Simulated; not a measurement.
## A basis-limit estimate, worked out

The pair of CO$_{2}$ (SMILES O=C=O, atoms 1–3) and CO (SMILES [C-]#[O+], atoms 4–5), both closed shells, in one local arrangement (a lower one may exist), relaxed at PBE0-D4/def2-TZVP:

```tsv
atom	x (Å)	y (Å)	z (Å)
O1	0.3152	-1.1488	-1.5019
C2	0.0112	-0.0332	-1.4729
O3	-0.2930	1.0826	-1.4483
C4	-0.0401	0.1323	2.7668
O5	0.0066	-0.0328	1.6562
```

Both fragments are computed in the basis of the whole pair.

Basis: def2-TZVPPD and def2-QZVPPD; cores frozen in the correlated methods.

Energies in eV:

| quantity | pair | first fragment | second fragment |
| --- | --- | --- | --- |
| Hartree–Fock, triple zeta (X = 3) | -8177.13165 | -5108.05535 | -3069.06851 |
| Hartree–Fock, quadruple zeta (X = 4) | -8177.46666 | -5108.26207 | -3069.19640 |
| MP2 correlation, X = 3 | -25.98081 | -16.33294 | -9.63021 |
| MP2 correlation, X = 4 | -27.85882 | -17.51998 | -10.31921 |
| CCSD(T) correlation, X = 3 | -27.07327 | -16.86622 | -10.18539 |

Question: Work out the interaction energy at the basis limit: extrapolate Hartree–Fock as E(X) = E∞ + A exp(−7.88 √X) and the MP2 correlation as E(X) = E∞ + B X^−2.97 (the exponents that Neese and Valeev fitted for def2-TZVPP and QZVPP, reused here for the diffuse sets), then add CCSD(T) − MP2 in triple zeta.

Answer: Each step is linear, so take the differences first (pair − first fragment − second fragment): Hartree–Fock -0.00779 (X = 3) and -0.00819 (X = 4); MP2 correlation -0.01766 and -0.01963; CCSD(T) correlation -0.02166.
Two points give E∞ = E(4) + w [E(4) − E(3)], with w = 1/(exp(7.88 (2 − √3)) − 1) = 0.1377 for Hartree–Fock and w = 1/((4/3)^2.97 − 1) = 0.7407 for the correlation.
Hartree–Fock: -0.00819 + 0.1377 × (-0.00040) = -0.0082 eV.
MP2 correlation: -0.01963 + 0.7407 × (-0.00197) = -0.0211 eV.
CCSD(T) − MP2: -0.02166 − (-0.01766) = -0.0040 eV.
Sum: -0.0082 + (-0.0211) + (-0.0040) = -0.0333 eV, or -0.77 kcal/mol. Plain CCSD(T) in triple zeta gives -0.0294 eV, so the larger basis shifts the result by -0.0039 eV.

T1 diagnostic: at most 0.020.

For scale, one of the runs: CCSD(T)/def2-TZVPPD, 194 basis functions, launched by `dft run in.yaml --threads 4 --pin off --events-out ev --progress --plain --max-ram 9574MiB`. Time: 36 s of wall clock on 4 CPU threads of an Arm Neoverse V1; the host was shared. Peak host memory: 2.4 GiB.
